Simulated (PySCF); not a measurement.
# C2H3ClO (acetyl chloride): levels of theory compared

Wanted: a comparison of 5 runs (HF/3-21G, B3LYP/6-31G*, B3LYP/def2-TZVP, B3LYP/cc-pVTZ) of C2H3ClO (acetyl chloride). Input form: a Python script.

The results are computed with PySCF 2.14.0.

## Step 1: Starting point

C2H3ClO: 7 atoms, total charge 0, spin state singlet. As SMILES, `CC(=O)Cl`. Geometry: relaxed at PBE0-D4/def2-TZVP.

Bond lengths: C1–C2 1.491 Å, C2–O3 1.179 Å, C2–Cl4 1.794 Å, C1–H5 1.089 Å, C1–H6 1.091 Å, C1–H7 1.091 Å. Angles: C1–C2–O3 127.8°, C1–C2–Cl4 111.8°, O3–C2–Cl4 120.4°, C2–C1–H5 109.4°, C2–C1–H6 109.4°, C2–C1–H7 109.4°, H5–C1–H6 110.6°, H5–C1–H7 110.6°, H6–C1–H7 107.3°.

## Step 2: Energy and forces at HF/3-21G (run 1)

The input, calc.py:

```python
from pyscf import gto, scf

mol = gto.Mole()
mol.atom = '''
C      0.273462     1.260013     0.205413
C      0.032654    -1.541884     0.040724
O      1.287924    -3.081917     1.048874
Cl    -2.526734    -2.469532    -1.978600
H      1.839270     1.740910     1.450195
H     -1.489936     2.059745     0.914722
H      0.583377     2.032684    -1.681346
'''
mol.verbose = 4
mol.spin = 0
mol.basis = '3-21g'
mol.max_memory = 1860
mol.unit = 'bohr'
mol.build()

myscf = scf.RHF(mol)
myscf.conv_tol = 1e-10
myscf.kernel()
if not myscf.converged:
    myscf = myscf.newton().run(myscf.mo_coeff, myscf.mo_occ)

energy = myscf.e_tot
print('E = %.10f Eh' % energy)
grad = myscf.nuc_grad_method().kernel()
dip = myscf.dip_moment()
pop, q = myscf.mulliken_pop()
```

Launch:

```
OMP_NUM_THREADS=1 python calc.py
```

Log:

```text
PySCF version 2.14.0

[... 65 lines left out ...]
converged SCF energy = -608.780569564018
[... 14 lines left out ...]
Dipole moment(X, Y, Z, Debye):  0.36711,  3.27591,  0.25970
[... 54 lines left out ...]
charge of    6H =      0.26797
```

Wall time 1.4 s (1 thread of Arm Neoverse V1, shared host); peak memory 0.12 GiB.

## Step 3: Energy and gradient at B3LYP/6-31G(d) (spherical functions) (run 2)

The input, run.py:

```python
import pyscf.grad
from pyscf import gto, dft

system = gto.M(
    atom='''
C      0.144710     0.666770     0.108700
C      0.017280    -0.815930     0.021550
O      0.681540    -1.630880     0.555040
Cl    -1.337090    -1.306820    -1.047030
H      0.973300     0.921250     0.767410
H     -0.788440     1.089970     0.484050
H      0.308710     1.075650    -0.889730
''',
    max_memory=1860,
    verbose=4,
    basis='6-31g*',
)

ks = dft.RKS(system, xc='b3lyp')
ks.grids.level = 5
ks.conv_tol = 1e-10
ks.kernel()
if not ks.converged:
    ks = ks.newton().run(ks.mo_coeff, ks.mo_occ)

e_tot = ks.e_tot
print(f'total energy: {e_tot:.8f} hartree')
grad = ks.Gradients().kernel()
dip = ks.dip_moment()
pop, q = ks.mulliken_pop()
```

Launch:

```
OMP_NUM_THREADS=1 python run.py
```

Log:

```text
PySCF version 2.14.0

[... 77 lines left out ...]
converged SCF energy = -613.438725619341
total energy: -613.43872562 hartree
[... 14 lines left out ...]
Dipole moment(X, Y, Z, Debye):  0.19637,  2.75568,  0.12919
[... 74 lines left out ...]
charge of    6H =      0.20270
```

Run time: 19 s. Hardware: 1 thread of Arm Neoverse V1, shared host; peak memory 0.66 GiB.

Run 3 isn't shown in full; the table further down has it.

## Step 4: Energy and forces at B3LYP/def2-TZVP (run 4)

The input, input.py:

```python
# CC(=O)Cl
import pyscf.grad
from pyscf import gto, dft

mol = gto.Mole()
mol.atom = [
    ('C', (0.144710, 0.666770, 0.108700)),
    ('C', (0.017280, -0.815930, 0.021550)),
    ('O', (0.681540, -1.630880, 0.555040)),
    ('Cl', (-1.337090, -1.306820, -1.047030)),
    ('H', (0.973300, 0.921250, 0.767410)),
    ('H', (-0.788440, 1.089970, 0.484050)),
    ('H', (0.308710, 1.075650, -0.889730)),
]
mol.charge = 0
mol.max_memory = 1860
mol.spin = 0
mol.basis = 'def2-tzvp'
mol.verbose = 4
mol.build()

calc0 = dft.RKS(mol)
calc0.xc = 'b3lyp'
calc0.conv_tol = 1e-10
calc0.grids.level = 5
calc0.kernel()
if not calc0.converged:
    calc0 = calc0.newton().run(calc0.mo_coeff, calc0.mo_occ)

etot = calc0.e_tot
print('E = %.10f Eh' % etot)
grad = calc0.Gradients().kernel()
calc0.analyze()
```

Launch:

```
OMP_NUM_THREADS=1 python input.py
```

Log:

```text
PySCF version 2.14.0

[... 114 lines left out ...]
MO #13  energy= -0.503761057127273 occ= 2
[... 26 lines left out ...]
MO #40  energy= 0.418130248956833  occ= 0
[... 26 lines left out ...]
MO #67  energy= 1.50089750232925   occ= 0
[... 26 lines left out ...]
MO #94  energy= 2.36929035282069   occ= 0
[... 26 lines left out ...]
MO #121 energy= 3.8607943998314    occ= 0
[... 26 lines left out ...]
MO #148 energy= 43.7411735406624   occ= 0
[... 158 lines left out ...]
Dipole moment(X, Y, Z, Debye): -0.00698,  2.77465, -0.03181
```

It took 69 s on 1 thread of Arm Neoverse V1, shared host; peak memory 1.7 GiB.

## Step 5: Energy and gradient at B3LYP/cc-pVTZ (run 5)

The input, job.py:

```python
from pyscf import gto, dft

mol = gto.Mole()
mol.atom = '''
C      0.144710     0.666770     0.108700
C      0.017280    -0.815930     0.021550
O      0.681540    -1.630880     0.555040
Cl    -1.337090    -1.306820    -1.047030
H      0.973300     0.921250     0.767410
H     -0.788440     1.089970     0.484050
H      0.308710     1.075650    -0.889730
'''
mol.spin = 0
mol.basis = 'cc-pvtz'
mol.verbose = 3
mol.max_memory = 1860
mol.build()

calc0 = dft.RKS(mol)
calc0.xc = 'b3lyp'
calc0.grids.level = 5
calc0.conv_tol = 1e-10
calc0.kernel()
if not calc0.converged:
    calc0 = calc0.newton().run(calc0.mo_coeff, calc0.mo_occ)

energy = calc0.e_tot
print('E(%s) = %.9f' % ('B3LYP', energy))
grad = calc0.nuc_grad_method().kernel()
dip = calc0.dip_moment()
pop, q = calc0.mulliken_pop()
```

Launch:

```
OMP_NUM_THREADS=1 python job.py
```

Log:

```text
converged SCF energy = -613.545544027024
[... 11 lines left out ...]
Dipole moment(X, Y, Z, Debye):  0.06415,  2.74493,  0.02478
[... 174 lines left out ...]
charge of    6H =      0.12588
```

It took 89 s on 1 thread of Arm Neoverse V1, shared host; peak memory 2.1 GiB.

## Step 6: All runs side by side

```
run                               level  integration grid  Cartesian functions  energy (Eh)  dipole moment (D)  HOMO energy (eV)  LUMO energy (eV)  wall time
  1                            HF/3-21G                 –                   no  -608.780570               3.31            -12.14              3.60      1.4 s
  2  B3LYP/6-31G* (spherical functions)                 5                   no  -613.438726               2.77             -8.09             -0.98       19 s
  3  B3LYP/6-31G* (Cartesian functions)                 5                  yes  -613.445070               2.77             -8.10             -0.98       20 s
  4                     B3LYP/def2-TZVP                 5                   no  -613.544142               2.77             -8.32             -1.27       69 s
  5                       B3LYP/cc-pVTZ                 5                   no  -613.545544               2.75             -8.29             -1.23       89 s
```

## Step 7: Results

| quantity | value |
| --- | --- |
| run 5: total energy | -613.54554 Eh |
| run 5: dipole moment | 2.75 D |
| run 5: HOMO energy | -8.29 eV |
| run 5: LUMO energy | -1.23 eV |
| run 5: HOMO–LUMO gap | 7.07 eV |
| run 5: largest force on an atom | 0.553 eV/Å |

In words: The dipole moment (its size) runs from 2.75 D (B3LYP/cc-pVTZ) to 3.31 D (HF/3-21G). The two ends differ in method and basis. The HOMO–LUMO gap runs from 7.04 eV (B3LYP/def2-TZVP) to 15.74 eV (HF/3-21G). All runs together took 3.3 min, the longest 89 s.
